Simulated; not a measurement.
1T (CdI2-type) TaS₂ (undistorted form, which takes a superstructure on cooling): cohesive energy by level of theory

No measured value is used here.

```json
[
 {"level (code)": "LDA", "value (eV/atom)": "6.90", "cell (Å³/atom)": "17.91"},
 {"level (code)": "BLYP", "value (eV/atom)": "5.16", "cell (Å³/atom)": "32.34"},
 {"level (code)": "PBE", "value (eV/atom)": "5.79", "cell (Å³/atom)": "22.50"},
 {"level (code)": "PBEsol", "value (eV/atom)": "6.33", "cell (Å³/atom)": "18.88"},
 {"level (code)": "RPBE", "value (eV/atom)": "5.35", "cell (Å³/atom)": "26.43"},
 {"level (code)": "PBE-D4", "value (eV/atom)": "6.11", "cell (Å³/atom)": "19.01"},
 {"level (code)": "rVV10", "value (eV/atom)": "5.89", "cell (Å³/atom)": "19.93"},
 {"level (code)": "HSE06", "value (eV/atom)": "5.57", "cell (Å³/atom)": "21.52"},
 {"level (code)": "PBE0", "value (eV/atom)": "5.55", "cell (Å³/atom)": "21.24"}
]
```

Free atoms are spin-polarised, in the lowest state found; at levels without +SOC their spin–orbit coupling is left out.  Density-functional levels without +SOC have no spin–orbit coupling, which shifts binding energies of heavy elements. LDA: LDA has no dispersion term either, though it tends to give short spacings of layers, chains or molecules. BLYP, PBE, PBEsol, RPBE, HSE06, PBE0: the cell comes from a level without a dispersion term, which matters for the spacing of layers, chains or molecules. BLYP, PBE, RPBE, HSE06, PBE0: for a layered or molecular solid the relaxed cell lies over 5 % above the published volume, where the minimum can be shallow. HSE06, PBE0: the free atom's electronic state is in doubt. Each level is taken at its own relaxed cell. Cutoffs and k meshes differ between the levels. The program's density-functional and Hartree–Fock values are scalar-relativistic unless marked +SOC, with PAW data made under PBE.

The program is an electronic-structure code.
